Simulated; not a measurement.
```yaml
crystal:
  periodic: [false, false, false]
  atoms:
    - {symbol: C, position_ang: [-0.352172, -0.578461, 0.699419]}
    - {symbol: C, position_ang: [0.632065, 0.005183, -0.258623]}
    - {symbol: O, position_ang: [1.773682, -0.338072, -0.385391]}
    - {symbol: C, position_ang: [0.099577, 1.098384, -1.099819]}
    - {symbol: N, position_ang: [-0.333509, 1.946527, -1.744396]}
    - {symbol: H, position_ang: [-0.726414, 0.204798, 1.364658]}
    - {symbol: H, position_ang: [0.121209, -1.371896, 1.274297]}
    - {symbol: H, position_ang: [-1.214449, -0.966452, 0.149866]}
basis:
  gaussian: {orbitals: pcseg-2}
hamiltonian: {xc: {name: B3LYP5}}
scf: {lower_state_search: off}
output: {forces: true}
```

```sh
$ dft run in.yaml --threads 2 --pin off --events-out ev --progress --plain --max-ram 32768MiB --backend cpu
```

Shortened log:

```
Functional definition: B3LYP5
942 factors; their error is unknown
mean field evaluation 1: about -6686.3318 eV, gradient 6.7e1 eV
mean field evaluation 2: about -6677.3183 eV, gradient 9.4e1 eV
mean field evaluation 4: about -6694.8744 eV, gradient 4.7e0 eV
mean field evaluation 8: about -6694.9236 eV, gradient 1.4e-1 eV
mean field evaluation 16: about -6694.9128 eV, gradient 9.7e-5 eV
mean field -6694.91276388 eV, -246.0335060978 hartree, gradient 5.5e-6 eV, S^2 0.000000; 0 other end points of the search recorded, 0 dependent functions left out
reference -6694.91301313 eV, -246.0335152577 hartree; 18, 18 occupied and 174, 174 virtual orbitals, 942 factors
Total energy: -6694.91301313 eV, -246.0335152577 hartree
Atom 0 at    -0.352172    -0.578461     0.699419 Å, force    -0.147489    -0.109556     0.165039 eV/Å
Atom 1 at     0.632065     0.005183    -0.258623 Å, force    -0.148524     0.114117    -0.050552 eV/Å
Atom 2 at     1.773682    -0.338072    -0.385391 Å, force     0.353138    -0.121077    -0.024906 eV/Å
Atom 3 at     0.099577     1.098384    -1.099819 Å, force    -0.035886     0.078975    -0.061630 eV/Å
Atom 4 at    -0.333509     1.946527    -1.744396 Å, force    -0.017759     0.049578    -0.040767 eV/Å
Atom 5 at    -0.726414     0.204798     1.364658 Å, force     0.009029    -0.046175    -0.011747 eV/Å
Atom 6 at     0.121209    -1.371896     1.274297 Å, force    -0.041657     0.031919    -0.014001 eV/Å
Atom 7 at    -1.214449    -0.966452     0.149866 Å, force     0.029148     0.002220     0.038563 eV/Å
Dipole moment:    -0.347122    -0.395453     0.520848 e Å
Checks for a lower state left out: stability, starts, cluster_reference, orbital_swaps, neighbouring_geometries, increment
```

Run time 2.4 s (2 threads of an AMD EPYC 7R13 on a shared host); peak host memory 0.39 GiB.
